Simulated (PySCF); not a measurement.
**Level of theory and gas-phase deprotonation enthalpies: pyrazole**

Structure: `c1cn[nH]c1` (C3H4N2). Non-hydrogen atoms are numbered in `[cH:1]1[cH:2][n:3][nH:4][cH:5]1`. These are map numbers, not IUPAC locants.

All levels share the PBE0-D3(BJ)/ma-def2-SVP structures and the GFN2-xTB thermal terms; only the single-point energies (PySCF) change. Values are gas-phase deprotonation enthalpies (298 K, kJ/mol).

Measured (NIST Chemistry WebBook): deprotonation enthalpy (ΔH) 1479 kJ/mol.

```tsv
level	N4	C5	C1	C2	time
BLYP-D3(BJ)/ma-def2-TZVP	1480	1602	1650	1659	74 s
BP86-D3(BJ)/ma-def2-TZVP	1483	1604	1651	1663	75 s
PBE0-D3(BJ)/6-311++G(2d,2p)	1495	1618	1668	1685	21 s
PBE0-D3(BJ)/ma-def2-TZVP	1496	1619	1670	1687	–
TPSSh-D3(BJ)/ma-def2-TZVP (grid 3)	1499	1624	1673	1688	72 s
LC-ωPBE/ma-def2-TZVP	1503	1627	1682	1703	74 s
PBE0-D3(BJ)/def2-TZVP	1505	1632	1684	1702	23 s
```

Times are wall times for all single points of a level on 1 thread of Arm Neoverse V1, a shared host; the dash marks the run that also made the structures. BLYP, BP86, LC-ωPBE ran on a slower path of this set-up, which computes the density-fitting integrals anew in every SCF cycle while the other levels store them. So the times needn't show the usual order of cost, and those levels read slower than they are.

The widest spread is that of C2: 44 kJ/mol, from 1659 to 1703.

Bases without diffuse functions serve anions poorly.
